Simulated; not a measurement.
C₂H₃O₂, charge -1, singlet, at the geometry of the source list (a gas-phase anion, which may not be bound at this level). Base run: the program with MP2/STO-3G.

Here is a job for the program.
Input:
```yaml
crystal:
  periodic: [false, false, false]
  atoms:
    - {symbol: C, position_ang: [-1.05528800, -0.06733800, 0.00000000]}
    - {symbol: O, position_ang: [-0.83509800, -1.26168100, 0.00000000]}
    - {symbol: O, position_ang: [-0.12407900, 0.90336900, 0.00000000]}
    - {symbol: H, position_ang: [-2.05243900, 0.39112600, 0.00000000]}
    - {symbol: C, position_ang: [1.23282000, 0.41381500, 0.00000000]}
    - {symbol: H, position_ang: [1.41704200, -0.18964400, 0.88939700]}
    - {symbol: H, position_ang: [1.41704200, -0.18964400, -0.88939700]}
basis:
  gaussian:
    orbitals: STO-3G
total_charge: -1
magnetization: {spin_polarized: false}
correlation: {method: mp2}
```

Each row names what was changed in the base input (with any setting that the change needs).

```tsv
change	basis functions	E (Eh)	MP2 correlation (Eh)	core-seconds (rough)
base	23	-224.14721	-0.19273	0.1
basis = 6-31G	42	-227.40183	-0.42847	0.2
basis = 3-21G	42	-226.22643	-0.41838	0.2
basis = def2-SV(P)	62	-227.52520	-0.61648	0.4
basis = pc-1	71	-227.69016	-0.64612	0.6
basis = cc-pVDZ	71	-227.75490	-0.64513	0.4
basis = pcseg-1	71	-227.68787	-0.64611	0.6
basis = 6-31+G*	82	-227.75062	-0.63528	0.6
basis = def2-TZVP	142	-228.00313	-0.80253	2
basis = pcseg-2	162	-227.99302	-0.80140	2
basis = pc-2	162	-227.99635	-0.79876	3
basis = cc-pVQZ	310	-228.08387	-0.87466	20
basis = def2-QZVP	318	-228.08893	-0.87366	20
```

Totals compare only among sets that treat the same electrons; sets with core potentials leave the core out.

A gas-phase anion may not be bound at this level; its values then depend on the basis.
